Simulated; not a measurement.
Consider the substitution at a C–O bond: `CCOCF` + H–F → difluoromethane + ethanol.

Program: an electronic-structure code. Geometries: PBE0-D4/def2-TZVP. ΔE: electronic, gas phase. CBS: MP2 limit from def2 TZ/QZ plus the TZ coupled-cluster correction, frozen cores. This one scheme is used for every species. DFT in def2-TZVPP. HSE06 is defined as in plane-wave codes. Each species was taken in one conformer, which may not be the lowest.

Is it downhill or uphill in electronic energy at CCSD(T)/CBS, and by how much? (Estimate.)

Computed: Uphill: ΔE = +0.26 eV.

What do these levels give: PBE-D4, BLYP-D4, r2SCAN-D4, PBE0-D4, HSE06-D4, ωB97X-V, PBE, BHLYP, CAM-B3LYP, HF/def2-SVP, CCSD(T)/def2-TZVPP, SCS-MP2/def2-QZVPP? (Estimate.)

Computed: PBE-D4 0.18, BLYP-D4 0.17, r2SCAN-D4 0.17, PBE0-D4 0.19, HSE06-D4 0.19, ωB97X-V 0.18, PBE 0.14, BHLYP 0.13, CAM-B3LYP 0.14, HF/def2-SVP 0.05, CCSD(T)/def2-TZVPP 0.23, SCS-MP2/def2-QZVPP 0.24 eV.

Largest T1 diagnostic among the species: 0.011.

The D4 term adds +0.06 eV with B3LYP and +0.03 eV with PBE0; it sums over pairs of atoms, weighted by their polarisabilities, and B3LYP, whose exchange is more repulsive, gets the larger term. Leaving LDA and LC-ωPBE aside and taking each functional with its dispersion term where it has one, the values, not all of them listed here, spread over 0.06 eV, from B97M-V to PBE-QIDH. LDA lies +0.10 eV from PBE without D4.

B3LYP here is the variant with VWN-RPA as its local correlation; programs differ in this.

Wall times of runs on species here (2 to 12 atoms): BLYP-D4/def2-TZVPP single point (4 runs), 0.15 to 1.6 s each on 2 to 4 threads; LC-wPBE/def2-TZVPP single point, 1.8 s on 4 threads; PBE0-D4/def2-TZVP relaxation (4 runs), 0.76 to 18 s each on 2 to 4 threads; PBE0-D4/def2-TZVP vibrational analysis (4 runs), 1.2 s to 1.7 min each on 2 to 4 threads. The processor was Arm Neoverse V2 (where recorded). Some hosts were shared, and the program was a development build.
